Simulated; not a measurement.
Input file for the program: U-wB97X-V/cc-pVTZ on O2, 2S+1 = 3, a point of a bond scan (R = 3.251 Å).

Input:
```yaml
crystal:
  periodic: [false, false, false]
  atoms:
    - {symbol: O, position_ang: [-0.00000000, -0.00000000, -0.60212117]}
    - {symbol: O, position_ang: [0.00000000, 0.00000000, 2.64933315]}
basis:
  gaussian:
    orbitals: cc-pVTZ
hamiltonian:
  xc: {name: wB97X-V}
magnetization: {spin_polarized: true, initial_magnetization: 2}
```

The head of its log:

```
Functional definition: wB97X-V
[...]
integrals: 0.01 GiB planned
334 factors; their error is unknown
integrals: 0.04 GiB planned
54 factors; integrals over basis functions are off by at most 4.1e-5 eV
mean field: 0.16 GiB planned
mean field evaluation 1: about -4077.7272 eV, gradient 5.8e0 eV
mean field evaluation 2: about -4077.8384 eV, gradient 2.7e0 eV
```

What total energy does the run end on?

-150.1011 hartree. Its determinant has ⟨S²⟩ = 3.01, a mixture of spin states.
